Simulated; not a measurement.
in.yaml

```yaml
crystal:
  periodic: [false, false, false]
  atoms:
    - {symbol: C, position_ang: [0.000000, 0.000000, 0.000000]}
    - {symbol: Ga, position_ang: [0.000000, 0.000000, 5.262000]}
basis:
  gaussian: {orbitals: cc-pVDZ}
magnetization: {spin_polarized: true, initial_magnetization: 1}
hamiltonian: {xc: {name: BHLYP}}
```

```sh
$ dft run in.yaml --threads 1 --pin off --events-out ev --progress --plain --max-ram 2393MiB
```

(1) Roughly how long does this take on 1 thread of Arm Neoverse V2, shared host, and how much host memory?

```
457 factors; integrals over basis functions are off by at most 4.3e-4 eV
mean field evaluation 1: about -53398.8239 eV, gradient 1.5e1 eV
mean field evaluation 2: about -53360.5865 eV, gradient 3.7e1 eV
mean field evaluation 4: about -53365.4875 eV, gradient 2.7e1 eV
mean field evaluation 8: about -53400.2329 eV, gradient 8.5e0 eV
mean field evaluation 16: about -53405.0131 eV, gradient 1.2e-5 eV
mean field evaluation 32: about -53405.0323 eV, gradient 5.1e-3 eV
mean field evaluation 64: about -53405.0323 eV, gradient 2.3e-6 eV
mean field -53405.03231992 eV, -1962.5987385260 hartree, gradient 2.3e-6 eV, S^2 1.756628; 4 other end points of the search recorded, 0 dependent functions left out
reference -53405.03245890 eV, -1962.5987436336 hartree; 19, 18 occupied and 22, 23 virtual orbitals, 457 factors
Total energy: -53405.03245890 eV, -1962.5987436336 hartree
```

## Answers

(1) 6.5 s wall and 0.2 GiB.
